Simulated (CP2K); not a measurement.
# CH3AlS (SMILES [AlH2][CH]=S) at GFN0-xTB

What is the energy difference between two shapes of CH3AlS at GFN0-xTB? 

Program for the calculation: CP2K 2026.2.

4 further runs of the same task are left out: 2 that didn't finish, 2 set aside as unsound or not needed.

## Step 1: The system as given

The species is CH3AlS (6 atoms), meant as a singlet with charge 0. As SMILES, `[AlH2][CH]=S`. The shape comes from GFN2-xTB, which is rough for such elements, and wasn't checked as a minimum.

Bond lengths: Al1–C2 2.004 Å, Al1–S3 2.362 Å, C2–S3 1.666 Å, Al1–H4 1.536 Å, Al1–H5 1.535 Å, C2–H6 1.090 Å. Angles: Al1–C2–S3 79.6°, C2–Al1–S3 43.9°, Al1–S3–C2 56.5°, Al1–C2–H6 165.9°, S3–C2–H6 114.5°, C2–Al1–H4 118.8°, C2–Al1–H5 119.0°, S3–Al1–H4 112.0°, S3–Al1–H5 111.7°, H4–Al1–H5 122.0°.

## Step 2: Energy and gradient at GFN0-xTB

calc.inp

```
&GLOBAL
  PROJECT_NAME calc
  RUN_TYPE ENERGY_FORCE
  PRINT_LEVEL MEDIUM
&END

&FORCE_EVAL
  METHOD QS
  &DFT
    # Quickstep
    &QS
      METHOD XTB
      EPS_DEFAULT 1.0E-10
      &XTB
        GFN_TYPE 0
        CHECK_ATOMIC_CHARGES F
      &END
    &END
    &POISSON
      PERIODIC NONE
      POISSON_SOLVER ANALYTIC
    &END
    &SCF
      SCF_GUESS ATOMIC
      EPS_SCF 1.0E-07
      MAX_SCF 150
      ADDED_MOS 4
      &DIAGONALIZATION
        ALGORITHM STANDARD
      &END
      &MIXING
        METHOD DIRECT_P_MIXING
        ALPHA 0.4
      &END
      &SMEAR ON
        METHOD FERMI_DIRAC
        ELECTRONIC_TEMPERATURE [K] 300
      &END
    &END
    # extra output
    &PRINT
      &MOMENTS
        PERIODIC F
        REFERENCE COM
        MAX_MOMENT 1
      &END
      &MO ON
        ENERGIES T
        OCCUPATION_NUMBERS T
        NDIGITS 6
        &EACH
          QS_SCF 0
        &END
        ADD_LAST NUMERIC
      &END
      &HIRSHFELD OFF
      &END
    &END
  &END
  &SUBSYS
    &CELL
      ABC 15.7 14.1 15.5
      PERIODIC NONE
    &END
    &COORD
      Al     7.470725     7.330265     7.497195
      C      8.932575     7.661255     8.826745
      S      8.806745     6.003165     8.923655
      H      6.010605     7.394005     7.970815
      H      7.840215     7.126585     6.020805
      H      9.689395     8.096835     9.479195
    &END
  &END
  # extra output
  &PRINT
    &FORCES ON
    &END
  &END
&END
```

Started as:

```
$ OMP_NUM_THREADS=1 cp2k.psmp -i calc.inp > calc.out 2>&1
```

What it wrote:

```text
CP2K| version string:                                       CP2K version 2026.2
[...]
 GLOBAL| Method name                                                        CP2K
[...]
 GLOBAL| Run type                                                   ENERGY_FORCE
[...]
                             - Atoms:                                          6
[...]
                             - Spherical basis functions:                     28
[...]
 Number of electrons:                                                         16
[...]
  Fermi energy:                                                -0.36318338360480
[...]
 TB_DIPOLE| Moment [Debye]         -0.03646064       0.85314520      -0.15025469
 TB_DIPOLE| Derivative [a.u.]       0.00000000       0.00000000       0.00000000
[...]
 ENERGY| Total FORCE_EVAL ( QS ) energy [hartree]             -8.380774145141155
 FORCES| Atomic forces [hartree/bohr]
 FORCES|   Atom     x               y               z               |f|
 FORCES|      1  1.20480295E-02 -5.35863501E-03  1.22123204E-02   1.79724999E-02
 FORCES|      2 -1.02931382E-02 -6.93255577E-03 -8.92251012E-03   1.52846397E-02
 FORCES|      3 -2.68392212E-03  9.11816601E-03 -3.58914161E-03   1.01600358E-02
 FORCES|      4  3.20379330E-03  8.64627875E-04 -4.19932997E-03   5.35221870E-03
 FORCES|      5 -3.77055826E-03  1.96469217E-03  3.10349523E-03   5.26391561E-03
 FORCES|      6  1.49579580E-03  3.43704719E-04  1.39516612E-03   2.07413271E-03
 FORCES| Sum     6.67868538E-17 -6.53773910E-17 -4.94396191E-17
 FORCES| Total atomic force                                       1.05730615E-16
[...]
```

Run time: 0.26 s. Hardware: 1 thread of Arm Neoverse V1, shared host.

## Step 3: The distorted shape at the same level

run.inp

```
&GLOBAL
   PROJECT run
   RUN_TYPE ENERGY_FORCE
   PRINT_LEVEL MEDIUM
&END

&FORCE_EVAL
   METHOD QUICKSTEP
   &DFT
      CHARGE 0
      MULTIPLICITY 1
      &QS
         METHOD XTB
         EPS_DEFAULT 1.0E-10
         &XTB
            GFN_TYPE 0
            CHECK_ATOMIC_CHARGES F
         &END
      &END
      &POISSON
         PERIODIC NONE
         POISSON_SOLVER ANALYTIC
      &END
      &SCF
         SCF_GUESS ATOMIC
         EPS_SCF 1.0E-07
         MAX_SCF 150
         ADDED_MOS 4
         &DIAGONALIZATION
            ALGORITHM STANDARD
         &END
         &MIXING
            METHOD DIRECT_P_MIXING
            ALPHA 0.4
         &END
         &SMEAR ON
            METHOD FERMI_DIRAC
            ELECTRONIC_TEMPERATURE [K] 300
         &END
      &END
      &PRINT
         &MOMENTS
            PERIODIC F
            REFERENCE COM
            MAX_MOMENT 1
         &END
         &MO ON
            ENERGIES T
            OCCUPATION_NUMBERS T
            NDIGITS 6
            &EACH
               QS_SCF 0
            &END
            ADD_LAST NUMERIC
         &END
         &HIRSHFELD OFF
         &END
      &END
   &END
   &SUBSYS
      &CELL
         ABC [angstrom] 15.7 14.1 15.5
         PERIODIC NONE
      &END
      &COORD
         Al     7.337145     7.462953     7.354573
         C      8.932575     7.661255     8.826745
         S      8.806745     6.003165     8.923655
         H      6.010605     7.394005     7.970815
         H      7.840215     7.126585     6.020805
         H      9.689395     8.096835     9.479195
      &END
   &END
   &PRINT
      &FORCES ON
      &END
   &END
&END
```

Started as:

```
$ OMP_NUM_THREADS=1 cp2k.psmp run.inp > run.out
```

What it wrote:

```text
CP2K| version string:                                       CP2K version 2026.2
[...]
 GLOBAL| Method name                                                        CP2K
[...]
 GLOBAL| Run type                                                   ENERGY_FORCE
[...]
                             - Atoms:                                          6
[...]
                             - Spherical basis functions:                     28
[...]
 Number of electrons:                                                         16
[...]
  Fermi energy:                                                -0.35987221206658
[...]
 TB_DIPOLE| Moment [Debye]         -1.48026907       1.80342873      -1.62662811
 TB_DIPOLE| Derivative [a.u.]       0.00000000       0.00000000       0.00000000
[...]
 ENERGY| Total FORCE_EVAL ( QS ) energy [hartree]             -8.366931570562649
 FORCES| Atomic forces [hartree/bohr]
 FORCES|   Atom     x               y               z               |f|
 FORCES|      1  3.25963051E-02 -2.65382377E-03  3.08175139E-02   4.49364112E-02
 FORCES|      2 -1.91606499E-02 -1.30019491E-02 -1.64550039E-02   2.84068361E-02
 FORCES|      3 -3.97260789E-03  1.55220436E-02 -5.64019110E-03   1.69860886E-02
 FORCES|      4 -1.15377510E-02  2.53894856E-04  1.02055427E-03   1.15855812E-02
 FORCES|      5  1.64282773E-04 -1.35344449E-03 -1.14114105E-02   1.14925667E-02
 FORCES|      6  1.91042097E-03  1.23327897E-03  1.66853723E-03   2.82040809E-03
 FORCES| Sum    -2.99239800E-17 -2.29634020E-16  1.51788304E-17
 FORCES| Total atomic force                                       2.32072456E-16
[...]
```

Run time: 0.26 s. Hardware: 1 thread of Arm Neoverse V1, shared host.

## Step 4: Summary of results

At GFN0-xTB:

| quantity | value |
| --- | --- |
| first shape: total energy | -8.38077 Eh |
| first shape: dipole moment (from atomic charges alone) | 0.87 D |
| first shape: HOMO energy | -10.71 eV |
| first shape: LUMO energy | -9.06 eV |
| first shape: HOMO–LUMO gap | 1.66 eV |
| first shape: dispersion energy | -3.30 kJ/mol |
| first shape: largest force on an atom | 0.924 eV/Å |
| distorted shape: total energy | -8.36693 Eh |
| distorted shape: dipole moment (from atomic charges alone) | 2.84 D |
| distorted shape: HOMO energy | -10.58 eV |
| distorted shape: LUMO energy | -9.00 eV |
| distorted shape: HOMO–LUMO gap | 1.58 eV |
| distorted shape: dispersion energy | -3.33 kJ/mol |
| distorted shape: largest force on an atom | 2.311 eV/Å |
| energy change with the atoms displaced | 0.377 eV |

The first shape isn't relaxed at this level, so the change isn't measured from a minimum. The largest force (first shape) is 0.92 eV/Å: the shape isn't a stationary point for this species at this level. The dipole (first shape) comes from point charges on the atoms alone, without atomic dipoles, so it is partial. The dipole (distorted shape) comes from point charges on the atoms alone, without atomic dipoles, so it is partial.
